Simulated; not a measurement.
`C=C(S)OC` + NH₃ → `C=C(N)S` + CH₃OH  (substitution at a C–O bond)

Computed with an electronic-structure code on PBE0-D4/def2-TZVP structures; ΔE is electronic, products minus reactants. CBS: MP2 limit from def2 TZ/QZ plus the TZ coupled-cluster correction, frozen cores. This one scheme is used for every species. DFT in def2-TZVPP. B3LYP here is the variant with VWN-RPA as its local correlation; programs differ in this. One conformer a species, not always the lowest.

```csv
level,ΔE (eV)
r2SCAN-D4,0.04
B2PLYP,0.02
B3LYP,-0.01
CCSD(T)/def2-TZVPP,0.06
HF/def2-QZVPP,-0.02
MP2/def2-QZVPP,0.03
MP2/CBS(def2),0.02
CCSD/CBS(def2),0.01
```

(1) What does CCSD(T)/CBS give? (An estimate is asked.)

Largest T1 diagnostic among the species: 0.012.

Results:

(1) The program gave: +0.04 eV. The listed levels differ from it by 0.00, -0.02, -0.05, 0.02, -0.06, -0.01, -0.02, -0.03 eV.

In def2-TZVPP, CCSD(T) changes the Hartree–Fock value by +0.08 eV (the triples alone add +0.02 eV) and MP2 changes it by +0.07 eV. The D4 term adds +0.03 eV with B3LYP and +0.02 eV with PBE0; it sums over pairs of atoms, weighted by their polarisabilities, and B3LYP, whose exchange is more repulsive, gets the larger term.

CCSD(T)/CBS has its own doubt, a few kJ/mol and more with outer-core shells, so smaller differences from it don't rank the levels.

Wall times of runs on species here (4 to 11 atoms): PBE0-D4/def2-TZVPP single point (4 runs), 0.46 to 3 s each on 2 to 4 threads; CCSD(T)/def2-QZVPP single point (2 runs), 10 to 87 s each on 2 threads. They ran on various AMD EPYC and Arm Neoverse processors (where recorded). Some hosts were shared, so the times are rough. The program was a development build.
